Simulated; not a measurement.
Input file for the program: SC-NEVPT2 on CASSCF(6,4)/cc-pVTZ on H2O2 (SMILES OO), a point of a bond scan (R = 3.916 Å).

Input:
```yaml
crystal:
  periodic: [false, false, false]
  atoms:
    - {symbol: O, position_ang: [-0.61557604, -0.05788777, 0.38316321]}
    - {symbol: O, position_ang: [2.70866928, -0.04817660, -1.68712259]}
    - {symbol: H, position_ang: [-1.19250173, 0.44901154, -0.20607379]}
    - {symbol: H, position_ang: [3.28514594, 0.45453340, -1.09387076]}
basis:
  gaussian:
    orbitals: cc-pVTZ
    pivot_positions_ang: [[-0.61557604, -0.05788777, 0.38316321], [2.70866928, -0.04817660, -1.68712259], [-1.19250173, 0.44901154, -0.20607379], [3.28514594, 0.45453340, -1.09387076]]
magnetization: {spin_polarized: false}
correlation: {method: sc_nevpt2, electrons: outside_noble_gas, active_space: {window: {electrons: 6, orbitals: 4}}}
output: {orbitals: {seedname: ./end}}
```

The log:

```
WARN dft: RAYON_NUM_THREADS=1 ignored (pool sized by the plan → 1); use --threads N
Functional definition: HF
integrals: 0.02 GiB planned
611 factors; integrals over basis functions are off by at most 2.7e-4 eV
mean field: 0.12 GiB planned
mean field evaluation 1: about -4095.0467 eV, gradient 2.3e1 eV
mean field evaluation 2: about -4095.0466 eV, gradient 2.3e1 eV
mean field evaluation 4: about -4096.1501 eV, gradient 1.9e0 eV
mean field evaluation 8: about -4096.1657 eV, gradient 2.9e-2 eV
mean field evaluation 16: about -4096.0590 eV, gradient 9.3e-1 eV
mean field evaluation 32: about -4095.6936 eV, gradient 2.4e0 eV
mean field evaluation 64: about -4096.1654 eV, gradient 2.3e-1 eV
mean field evaluation 96: about -4095.7450 eV, gradient 3.3e-1 eV
mean field evaluation 128: about -4095.9721 eV, gradient 1.1e1 eV
mean field -4096.16565385 eV, -150.5313112980 hartree, gradient 3.1e-6 eV, S^2 0.000000; 11 other end points of the search recorded, 0 dependent functions left out; unrestricted orbitals would lower it
reference -4096.16565385 eV, -150.5313112980 hartree; 9, 9 occupied and 79, 79 virtual orbitals, 611 factors
configuration interaction: 0.09 GiB planned
configuration interaction: 0.00 GiB planned
state -4104.28668071 eV, -150.8297535307 hartree
state -4104.28668071 eV, -150.8297535307 hartree; corrected -4115.23461654 eV, -151.2320827518 hartree
WARN: 2 active orbitals are nearly empty or full. The corrections depend on them more than the energy does, and are more stable in an active space without them
Total energy: -4115.23461654 eV, -151.2320827518 hartree
```

The calculation finished and met its thresholds.

Warnings raised: idle orbitals.

Cost: very roughly 12 core-seconds.
